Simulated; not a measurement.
Input for the program: R-CCSD(T)/aug-cc-pV(D+d)Z on CH3NO (SMILES NC=O) with ghost functions, monomers drawn apart or pushed together. Files ending in .json are basis or fitting sets from the Basis Set Exchange.

Input:
```yaml
crystal:
  periodic: [false, false, false]
  atoms:
    - {symbol: N, position_ang: [0.84750491, 0.52407053, 4.49220806]}
    - {symbol: C, position_ang: [-0.03252096, -0.50291006, 4.51351644]}
    - {symbol: O, position_ang: [-0.58675084, -0.96290257, 3.53845889]}
    - {symbol: H, position_ang: [1.07070452, 0.96508960, 3.61372130]}
    - {symbol: H, position_ang: [1.26840027, 0.86589101, 5.33759887]}
    - {symbol: H, position_ang: [-0.20347007, -0.89719502, 5.53115001]}
basis:
  gaussian:
    orbitals: aug-cc-pV_D+d_Z.json
    ghost_atoms:
      - {symbol: Si, position_ang: [-0.01403670, -0.00036480, 0.16241460]}
      - {symbol: H, position_ang: [0.61465938, 1.04075699, 1.01291208]}
      - {symbol: H, position_ang: [0.23914788, 0.38959032, -1.24868458]}
      - {symbol: H, position_ang: [-1.47000788, -0.03709266, 0.39428840]}
      - {symbol: H, position_ang: [0.62066218, -1.30879196, 0.41315955]}
magnetization: {spin_polarized: false}
correlation: {method: ccsd_t, electrons: outside_noble_gas}
scf: {lower_state_search: off}
```

The log:

```
Functional definition: HF
[...]
these checks for a lower state are left out or cut short: stability, starts, cluster_reference, orbital_swaps, neighbouring_geometries, increment
integrals: 0.50 GiB planned
1445 factors; integrals over basis functions are off by at most 1.5e-3 eV
mean field: 0.39 GiB planned
mean field evaluation 1: about -4594.4820 eV, gradient 4.0e1 eV
mean field evaluation 2: about -4594.4828 eV, gradient 4.0e1 eV
mean field evaluation 4: about -4597.6881 eV, gradient 4.1e0 eV
mean field evaluation 8: about -4597.7423 eV, gradient 3.8e-1 eV
mean field -4597.74381322 eV, -168.9639686732 hartree, gradient 1.5e-6 eV, S^2 0.000000; 0 other end points of the search recorded, 0 dependent functions left out
3 core orbitals not correlated
reference -4597.74381322 eV, -168.9639686732 hartree; 9, 9 occupied and 152, 152 virtual orbitals, 1445 factors
second order -13.88087305 eV of doubles, -0.00000000 eV of singles
coupled cluster: 1.48 GiB planned
cycle   1  -13.85010101 eV  change    3.1e-2 eV  update   1.0e-1
cycle   2  -14.22211288 eV  change   -3.7e-1 eV  update   3.1e-2
cycle   3  -14.33233617 eV  change   -1.1e-1 eV  update   1.8e-2
cycle   4  -14.32873428 eV  change    3.6e-3 eV  update   4.9e-3
cycle   5  -14.32444574 eV  change    4.3e-3 eV  update   2.2e-3
cycle   6  -14.32496099 eV  change   -5.2e-4 eV  update   7.0e-4
cycle   7  -14.32494097 eV  change    2.0e-5 eV  update   2.9e-4
cycle   8  -14.32475587 eV  change    1.9e-4 eV  update   1.1e-4
cycle   9  -14.32473402 eV  change    2.2e-5 eV  update   4.1e-5
cycle  10  -14.32476502 eV  change   -3.1e-5 eV  update   1.9e-5
cycle  11  -14.32474596 eV  change    1.9e-5 eV  update   7.4e-6
perturbative correction -0.51876024 eV, -0.0190640871 hartree
Total energy: -4612.58731942 eV, -169.5094574647 hartree
Checks for a lower state left out: stability, starts, cluster_reference, orbital_swaps, neighbouring_geometries, increment
```

Self-consistency was reached.

Cost: roughly 50 core-seconds.
